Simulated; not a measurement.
Job for the program: R-revPBE/def2-TZVPPD on H2O (SMILES O). Files ending in .json are basis or fitting sets from the Basis Set Exchange.

Input:
```yaml
crystal:
  periodic: [false, false, false]
  atoms:
    - {symbol: O, position_ang: [0.25536175, -0.53033593, 0.32901628]}
    - {symbol: H, position_ang: [-0.44668994, -0.95934262, -0.17215458]}
    - {symbol: H, position_ang: [0.69917444, 0.06262352, -0.28711103]}
basis:
  gaussian:
    orbitals: def2-TZVPPD.json
hamiltonian:
  xc: {name: revPBE}
scf: {lower_state_search: off}
```

The log:

```
WARN dft: RAYON_NUM_THREADS=1 ignored (pool sized by the plan → 1); use --threads N
Functional definition: revPBE
these checks for a lower state are left out or cut short: stability, starts, cluster_reference, orbital_swaps, neighbouring_geometries, increment
integrals: 0.01 GiB planned
302 factors; their error is unknown
mean field: 0.11 GiB planned
mean field evaluation 1: about -2074.6648 eV, gradient 5.9e1 eV
mean field evaluation 2: about -2045.1791 eV, gradient 1.3e2 eV
mean field evaluation 4: about -2080.1409 eV, gradient 1.1e0 eV
mean field evaluation 8: about -2080.1401 eV, gradient 2.0e-2 eV
mean field -2080.14009176 eV, -76.4437384024 hartree, gradient 1.0e-6 eV, S^2 0.000000; 0 other end points of the search recorded, 0 dependent functions left out
reference -2080.14014115 eV, -76.4437402176 hartree; 5, 5 occupied and 69, 69 virtual orbitals, 302 factors
Total energy: -2080.14014115 eV, -76.4437402176 hartree
Checks for a lower state left out: stability, starts, cluster_reference, orbital_swaps, neighbouring_geometries, increment
```

The run converged.

Cost: roughly 0.4 core-seconds.
